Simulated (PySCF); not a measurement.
Isomers C$_{3}$H$_{4}$F$_{2}$:

A. `C=C(F)CF`
B. `F/C=C\CF`
C. SMILES C/C(F)=C/F

Spectrum 1. ¹H NMR (300 MHz, computed): δ 5.05 (ddq, J = 16.5, 7.8, 2.5 Hz, 1H), 4.95 (ddq, J = 46.0, 6.9, 2.6 Hz, 1H), 4.78 (ddt, J = 53.1, 3.9, 2.6 Hz, 2H). ¹³C{¹H} NMR (computed): δ 170.6 (C, dd, J = 327.3, 19.7 Hz), 93.5 (CH2, dd, J = 12.3, 5.2 Hz), 79.7 (CH2, dd, J = 243.3, 47.1 Hz).

Spectrum 2. ¹H NMR (300 MHz, computed): δ 6.17 (ddq, J = 78.1, 12.9, 1.9 Hz, 1H), 1.79 (ddd, J = 15.8, 6.4, 1.9 Hz, 3H). ¹³C{¹H} NMR (computed): δ 152.8 (C, dd, J = 322.3, 8.5 Hz), 139.3 (CH, dd, J = 329.1, 16.0 Hz), 15.1 (CH3, dd, J = 23.6, 2.0 Hz).

Spectrum 3. ¹H NMR (300 MHz, computed): δ 6.64 (m, 1H), 5.23 (m, 1H), 5.12 (m, 2H). ¹³C{¹H} NMR (computed): δ 158.1 (CH, dd, J = 343.3, 10.1 Hz), 115.1 (CH, d, J = 19.9 Hz), 75.2 (CH2, dd, J = 232.9, 8.6 Hz).

Relativity neglected, one conformer, isolated molecule, equivalent nuclei averaged. Shielding tensors at PBE0/pcSseg-1 (GIAO); J: B3LYP/pcJ-1; PBE0-D3(BJ)/def2-SVP geometry; PySCF.

δ = σ(ref) − σ, references computed at the same level: ¹H (31.27 ppm), ¹³C (184.41 ppm) vs TMS. Multiplet labels drop J under 1 Hz and among equivalent protons, and merge close values. Unscaled 3J(H,H) run several per cent high. Vicinal couplings that depend on rotamer populations or ring flexing (ring, CH–CH, X–H and H–F types) are those of the one conformer. One-bond C–F couplings are unscaled and too large by tens of Hz. Shifts are as computed. Against solution values, carbons near 30 ppm lie about +2 ppm off and those near 130 ppm about +5 ppm. Of 1211 compounds with measured shifts, 218 miss one by over three times the rms of a fit or turn the order of signals round; such compounds aren't used in these exercises.

Match each spectrum to its structure.

Answers

1–A, 2–C, 3–B.

- Spectrum 1 (A): 3 ¹³C signals; δC 79.7 is an allylic sp3 CH2 bonded to F; δH 5.05 is the hydrogen on a terminal =CH2 carbon.
- Spectrum 2 (C): 3 ¹³C signals; δC 152.8 is a fully substituted alkene carbon; δC 139.3 is an alkene CH.
- Spectrum 3 (B): 3 ¹³C signals; δC 158.1 is an alkene CH; δC 115.1 is an alkene CH.

Wall time of the runs with 9 atoms in the input: PBE0/pcSseg-1 NMR shielding (3 runs), 4.5 to 5.1 s each; B3LYP/pcJ-1 indirect spin-spin coupling (3 runs), 15 to 18 s each. They ran on one thread (processor not recorded). Each time covers all that its run computed.
